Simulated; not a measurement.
Input (wB97X/def2-TZVPD), a single point on HCN at a bent geometry, not its linear equilibrium:

Input:
```yaml
crystal:
  periodic: [false, false, false]
  atoms:
    - {symbol: C, position_ang: [-0.46444089, 0.01601386, 0.32065133]}
    - {symbol: N, position_ang: [0.61164503, -0.01117195, -0.23545204]}
    - {symbol: H, position_ang: [-1.49486993, -0.01787951, -0.27574370]}
basis:
  gaussian:
    orbitals: def2-TZVPD
hamiltonian:
  xc: {name: wB97X}
```

End of the output:

```
integrals: 0.02 GiB planned
404 factors; their error is unknown
integrals: 0.05 GiB planned
122 factors; integrals over basis functions are off by at most 1.9e-5 eV
mean field: 0.19 GiB planned
mean field evaluation 1: about -2538.6836 eV, gradient 3.5e1 eV
mean field evaluation 2: about -2536.3732 eV, gradient 4.9e1 eV
mean field evaluation 4: about -2541.2082 eV, gradient 1.3e0 eV
mean field evaluation 8: about -2541.2125 eV, gradient 3.1e-2 eV
mean field -2541.21252249 eV, -93.3878377057 hartree, gradient 8.9e-5 eV, S^2 0.000000; 0 other end points of the search recorded, 0 dependent functions left out
reference -2541.21249910 eV, -93.3878368461 hartree; 7, 7 occupied and 76, 76 virtual orbitals, 404 factors
Total energy: -2541.21249910 eV, -93.3878368461 hartree
```
